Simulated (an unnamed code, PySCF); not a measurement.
Gas-phase reaction (SMILES): CO (CH4O) -> [CH3] (CH3) + [OH] (HO); the C-O bond at the site shown breaks (other sites are not compared here).

Geometries: B3LYP-D3(BJ)/def2-TZVP minima from the unnamed code. Correlated levels leave the core frozen unless marked. Open shells are spin-unrestricted. No spin-orbit coupling. No relativistic terms. CBS(X,Y): correlation extrapolated as X^-3; Hartree-Fock from the larger set. Thermal terms are rigid-rotor harmonic-oscillator values from B3LYP-D3(BJ) frequencies (PySCF) at 298.15 K and 1 atm. 1 Eh = 627.5095 kcal/mol.

```
species      E, CCSD(T)/CBS(cc-pVTZ,cc-pVQZ) (unnamed code) (Eh)  E, PBE0-D4/def2-TZVPD (unnamed code + dftd4) (Eh)  H - E (Eh)
-----------  ---------------------------------------------  -------------------------------------------  ----------
CO (CH4O)                                       -115.60979                                   -115.64059     0.05533
[CH3] (CH3)                                      -39.77878                                    -39.79966     0.03371
[OH] (HO)                                        -75.67420                                    -75.68764     0.01169
```

Work out ΔE and ΔH at 298.15 K at the first level, then ΔH at the second.


1. ΔE = [(-39.77878) + (-75.67420)] - [(-115.60979)] = 0.15681 Eh = 98.4 kcal/mol at CCSD(T)/CBS(cc-pVTZ,cc-pVQZ).
2. The terms H - E add up to -0.00993 Eh, so ΔH = (0.15681 + (-0.00993))×627.5095 = 92.2 kcal/mol.
3. At PBE0-D4/def2-TZVPD the same steps give ΔE = 96.2 and ΔH = 90.0 kcal/mol, a shift of -2.2 from the first level.
4. Tabulated enthalpies of formation (CO (CH4O) -48.0 kcal/mol, ATcT 1.112; [CH3] (CH3) 35.0 kcal/mol, ATcT 1.112; [OH] (HO) 9.4 kcal/mol, G2/97 table) give ΔH = 92.4, so the errors are -0.2 and -2.4 kcal/mol; the tables hold anharmonic motion, scalar relativity, spin-orbit effects, which both levels lack, and core correlation, which the frozen-core level lacks. The G2/97 value for OH is an older one that later work revised downwards by more than the first level's error, so the sign of that small error is not settled; PBE0-D4 still comes out too low.
